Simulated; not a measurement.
System: C2H11Si3, net charge 0, doublet state. It need not be the lowest isomer of its formula. SMILES: [CH2][Si](C)([SiH3])[SiH3]
Structure (B3LYP-D3(BJ)/def2-TZVP minimum search):
```
Si
C 1 1.8357
H 2 1.0843 1 122.37
H 2 1.0847 3 114.65 1 -180.00
C 1 1.8854 2 111.28 3 -180.00
H 5 1.0912 1 111.07 2 -180.00
H 5 1.0918 6 108.03 1 121.59
H 5 1.0918 6 108.03 7 116.83
Si 1 2.3545 2 108.84 3 58.00
H 9 1.4843 1 110.17 2 -54.78
H 9 1.4852 10 108.40 1 -121.64
H 9 1.4857 10 108.25 11 -117.19
Si 1 2.3545 2 108.84 3 -58.00
H 13 1.4843 1 110.17 2 54.78
H 13 1.4852 14 108.40 1 121.64
H 13 1.4857 14 108.25 15 117.19
```
Charge 0, spin multiplicity 2.


Property: enthalpy of formation at 298 K (from the atomisation energy, B3LYP-D3(BJ)/def2-TZVP harmonic zero-point and thermal terms from the program, and the atoms' enthalpies of formation in the G2/97 table, which holds older values for B and Si; no spin-orbit terms, and no core term in the frozen-core levels), in kJ/mol. Correlated levels leave the core frozen unless marked. UHF or UKS for open shells. No spin-orbit coupling. No relativistic terms. The coupled-cluster limit lacks core correlation, which all-electron functionals hold. Basis-set limits of correlation are two-point, X^-3; Hartree-Fock from the larger set. The bracket is a focal-point correction in the basis named.

```
level                                                          program  enthalpy of formation at 298 K (kJ/mol)
-------------------------------------------------------------  -------  ---------------------------------------
PBE0/6-31G*                                                    unnamed                                    247.3
wB97X-V/def2-TZVPD                                             unnamed                                    145.2
MP2/cc-pV(D+d)Z                                                unnamed                                    591.4
SCS-MP2/cc-pV(T+d)Z                                            unnamed                                    297.7
CCSD(T)/STO-3G                                                 unnamed                                   -651.7
CCSD(T)/cc-pwCVTZ                                              unnamed                                    297.4
RI-MP2/CBS(cc-pV(T+d)Z,cc-pV(Q+d)Z)+[CCSD(T)-MP2]/cc-pV(T+d)Z  unnamed                                    173.7
```
